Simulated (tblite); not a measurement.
Input of a run (GFN2-xTB geometry optimisation, gas phase (tblite 0.8.0)), started from a force field or distance geometry:
```
{"job": {"kind": "relax", "xc": "GFN2-xTB", "basis": "xTB"}, "charge": 1, "multiplicity": 1}
C     -1.754200     0.027600    -0.249400
C     -0.571000     0.078200     0.612600
S     -0.787800     0.251100     2.223400
C      0.789300    -0.028600     0.119000
C      1.885100    -0.765300    -0.303600
C      1.954800     0.607000    -0.257100
H     -1.588000    -0.440700    -1.236300
H     -2.493200    -0.599200     0.323500
H     -2.175400     1.061100    -0.366800
H      2.286500    -1.746400    -0.511700
H      2.459500     1.558000    -0.379500
```

Output (eV, eV/Å):
```
step      E/eV     max force
  0    -432.34505    2.758
  1    -432.42847    1.562
  2    -432.47486    0.899
  3    -432.51553    0.794
  4    -432.57042    0.682
  5    -432.62151    0.670
  6    -432.66435    0.517
  7    -432.68553    0.437
  8    -432.70756    0.476
  9    -432.72648    0.394
 10    -432.73835    0.270
 11    -432.74733    0.255
 12    -432.75482    0.304
 13    -432.76163    0.323
 14    -432.76836    0.319
 15    -432.77577    0.267
 16    -432.78409    0.361
 17    -432.79035    0.278
 18    -432.79363    0.169
 19    -432.79572    0.184
 20    -432.79803    0.175
 21    -432.80060    0.187
 22    -432.80276    0.114
 23    -432.80375    0.086
 24    -432.80497    0.108
 25    -432.80635    0.124
 26    -432.80753    0.098
 27    -432.80820    0.082
 28    -432.80860    0.080
 29    -432.80893    0.063
 30    -432.80924    0.058
 31    -432.80951    0.046
 32    -432.80978    0.053
 33    -432.81014    0.070
 34    -432.81065    0.076
 35    -432.81124    0.080
 36    -432.81176    0.056
 37    -432.81212    0.053
 38    -432.81237    0.050
 39    -432.81260    0.043
 40    -432.81276    0.031
 41    -432.81284    0.026
 42    -432.81290    0.026
 43    -432.81300    0.036
 44    -432.81319    0.058
 45    -432.81355    0.076
 46    -432.81408    0.080
 47    -432.81455    0.061
 48    -432.81481    0.041
 49    -432.81492    0.029
 50    -432.81501    0.028
 51    -432.81509    0.027
 52    -432.81513    0.015
 53    -432.81514    0.016
 54    -432.81516    0.014
 55    -432.81519    0.020
 56    -432.81522    0.021
 57    -432.81525    0.015
 58    -432.81527    0.011
 59    -432.81528    0.013
 60    -432.81531    0.019
 61    -432.81534    0.022
 62    -432.81539    0.022
 63    -432.81544    0.024
 64    -432.81551    0.029
 65    -432.81563    0.042
 66    -432.81585    0.065
 67    -432.81626    0.090
 68    -432.81686    0.094
 69    -432.81776    0.082
 70    -432.81838    0.098
 71    -432.81704    0.142
 72    -432.81913    0.062
 73    -432.81947    0.065
 74    -432.82037    0.098
 75    -432.82061    0.045
 76    -432.82107    0.041
 77    -432.82126    0.063
 78    -432.82142    0.030
 79    -432.82158    0.031
 80    -432.82181    0.044
 81    -432.82200    0.039
 82    -432.82220    0.052
 83    -432.82234    0.031
 84    -432.82241    0.039
 85    -432.82246    0.015
 86    -432.82247    0.014
 87    -432.82248    0.011
 88    -432.82249    0.008
```

Q: Summarise the run.

A: The energy falls by 46.1 kJ/mol over 88 L-BFGS steps, the largest force on an atom goes from 2.76 to 0.008 eV/Å, and the atoms move by 0.389 Å rms after alignment. The bond that changes most is C4–C6 (unsaturated ring carbon to unsaturated ring CH carbon), which lengthens by 0.059 Å. Bonds longer at the end by more than 0.005 Å: 3 of 11; shorter: 8. Among the angles that change most is S3–C2–C4, from 117.9° to 88.1°. Among the dihedrals that turn most is H9–C1–C2–C4, from -105° to -59°. The energy rose by more than 1e-5 eV at step 71. The first step brought 17 % of the lowering.

Q: What are the final bond lengths?

A: C1–C2 1.449 Å, C2=S3 1.648 Å, C2–C4 1.405 Å, C4–C5 1.439 Å, C5–C6 1.331 Å, C4–C6 1.439 Å, C1–H7 1.094 Å, C1–H8 1.088 Å, C1–H9 1.094 Å, C5–H10 1.066 Å, C6–H11 1.066 Å. Numbering counts from 1 in the input's order; the species is `CC(=S)c1c[cH+]1`.

On one thread of an AMD EPYC, shared host with 64 logical CPUs at a one-minute load of 60, this took 1.3 s.

Its GFN2-xTB frequencies are all real (lowest 76 cm⁻¹).

One conformer stands for the species.

All values are computed, not measured.
